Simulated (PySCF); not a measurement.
PySCF input:

```python
from pyscf import gto, scf, dft

mol = gto.M(
    atom='''
    C    -0.16236090   -1.63160929    0.00472890
    C     0.56869988   -0.51929546   -0.00222610
    C    -0.00500061    0.78581138   -0.00177715
    H    -1.24346061   -1.60018079    0.01115878
    H     0.31248639   -2.60293919    0.00410686
    H     1.65159121   -0.55725999   -0.00865172
    N    -0.44694960    1.85013432   -0.00156684
    ''',
    basis='def2-tzvpd',
    charge=0,
    spin=0,
    verbose=4,
)

mf = dft.RKS(mol, xc='m062x').density_fit(auxbasis='def2-universal-jkfit')
mf.grids.level = 4
mf.conv_tol = 1e-9
mf.max_cycle = 100
mf.max_memory = 1500
mf.kernel()
if not mf.converged:
    mf = mf.newton()
    mf.kernel(mf.make_rdm1())
mf.analyze()
```

Task: Which total energy does the run end on?

Result: -170.82252 Eh (M06-2X/def2-TZVPD).
